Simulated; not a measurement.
A basis-limit estimate, worked out

The pair of CO (SMILES [C-]#[O+], atoms 1–2) and N$_{2}$ (SMILES N#N, atoms 3–4), both closed shells, in one local arrangement (a lower one may exist), relaxed at PBE0-D4/def2-TZVP:

```
4
angstrom
C 0.3507 -0.4152 -2.2323
O -0.2882 0.2596 -1.6009
N 0.3338 -0.2453 1.6736
N -0.3963 0.4010 2.1594
```

Both fragments are computed in the basis of the whole pair.

Program: an electronic-structure code. Basis: def2-TZVPPD and def2-QZVPPD. Cores are frozen in the correlated methods.

Energies in eV:

| quantity | pair | first fragment | second fragment |
| --- | --- | --- | --- |
| Hartree–Fock, triple zeta (X = 3) | -6034.82840 | -3069.06886 | -2965.76662 |
| Hartree–Fock, quadruple zeta (X = 4) | -6035.07095 | -3069.19692 | -2965.88111 |
| MP2 correlation, X = 3 | -19.75557 | -9.62636 | -10.10870 |
| MP2 correlation, X = 4 | -21.11566 | -10.31755 | -10.77671 |
| CCSD(T) correlation, X = 3 | -20.78075 | -10.18174 | -10.58133 |

Problem. Work out the interaction energy at the basis limit: extrapolate Hartree–Fock as E(X) = E∞ + A exp(−7.88 √X) and the MP2 correlation as E(X) = E∞ + B X^−2.97 (the exponents that Neese and Valeev fitted for def2-TZVPP and QZVPP, reused here for the diffuse sets), then add CCSD(T) − MP2 in triple zeta.

Solution. Each step is linear, so take the differences first (pair − first fragment − second fragment): Hartree–Fock 0.00708 (X = 3) and 0.00708 (X = 4); MP2 correlation -0.02051 and -0.02140; CCSD(T) correlation -0.01768.
Two points give E∞ = E(4) + w [E(4) − E(3)], with w = 1/(exp(7.88 (2 − √3)) − 1) = 0.1377 for Hartree–Fock and w = 1/((4/3)^2.97 − 1) = 0.7407 for the correlation.
Hartree–Fock: 0.00708 + 0.1377 × 0.00000 = 0.0071 eV.
MP2 correlation: -0.02140 + 0.7407 × (-0.00089) = -0.0221 eV.
CCSD(T) − MP2: -0.01768 − (-0.02051) = 0.0028 eV.
Sum: 0.0071 + (-0.0221) + 0.0028 = -0.0122 eV, or -0.28 kcal/mol. Plain CCSD(T) in triple zeta gives -0.0106 eV, so the larger basis shifts the result by -0.0016 eV.

The T1 diagnostic stays at or below 0.019.

For scale, one of the runs: CCSD(T)/def2-TZVPPD, 151 basis functions, launched by `dft run in.yaml --threads 2 --pin off --events-out ev --progress --plain --max-ram 5222MiB`. The run took 8 s on 2 CPU threads (shared host), with 1.2 GiB of host memory at its peak.
